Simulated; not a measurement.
`C=C=C=S`, relaxed with RKS PBE-D4/def2-SVP from a rough embedded geometry. The force threshold is 0.03 eV/Å; the program also tests the step.

The species carries charge 0 and has multiplicity 1.

Start:

```xyz
6

C     1.037   -0.210    0.427
C    -0.129    0.012   -0.048
C    -1.218    0.237   -0.519
S    -2.741    0.643   -1.307
H     1.515   -1.175    0.321
H     1.536    0.493    1.125
```

| step | energy (eV) | largest force (eV/Å) | largest move (Å) |
| --- | --- | --- | --- |
| 1 | -13961.3850 | 10.650 | 0.000 |
| 2 | -13961.9422 | 3.479 | 0.195 |
| 3 | -13962.2013 | 1.146 | 0.140 |
| 4 | -13962.2609 | 0.478 | 0.049 |
| 5 | -13962.2654 | 0.049 | 0.011 |
| 6 | -13962.2655 | 0.029 | 0.002 |

End:

```xyz
6

C     1.034   -0.232    0.480
C    -0.151    0.034   -0.068
C    -1.294    0.290   -0.599
S    -2.703    0.606   -1.254
H     1.555   -1.196    0.316
H     1.560    0.498    1.126
```

Run time 6 s (2 threads of an Arm Neoverse V1 on a shared host); peak host memory 0.12 GiB.
